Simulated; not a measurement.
# 1T (CdI2-type) VSe2: interlayer binding energy by level of theory

No measured value is used here.

```tsv
level (code)	value (meV/Å²)	cell (Å³/atom)
LDA	18.6	18.18
PBE	1.4	22.38
PBE-D4	29.7	19.09
r²SCAN	6.3	20.97
r²SCAN+rVV10	23.6	19.95
```

LDA, PBE, r²SCAN: the cell comes from a level without a dispersion term, which matters for the spacing of layers, chains or molecules. Each level is taken at its own relaxed cell. The program's density-functional and Hartree–Fock values are scalar-relativistic unless marked +SOC, with PAW data made under PBE.

The program is a code for electronic structure.
